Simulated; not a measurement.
Band gap of HgO (Pnma, No. 62) at several levels of theory

No measured value is used here.

Unless a cell is named, each level is at its own relaxed cell (PBEsol 16.45, r²SCAN 16.75 Å³/atom).

Task: Put these levels in order of the band gap that they give for HgO (Pnma, No. 62), smallest first: PBE0, PBEsol, r²SCAN.

Result: PBEsol (1.29 eV), r²SCAN (1.61 eV), PBE0 (3.24 eV)

Computed values are for a static lattice. Levels without +SOC have no spin–orbit coupling; where heavier elements are present it shifts gaps, mostly down, and can invert bands.  Values are at the level's own relaxed cell; PBE0 at the PBEsol cell. Cutoffs and k meshes differ between the levels. The program's density-functional and Hartree–Fock values are scalar-relativistic unless marked +SOC, with PAW data made under PBE.
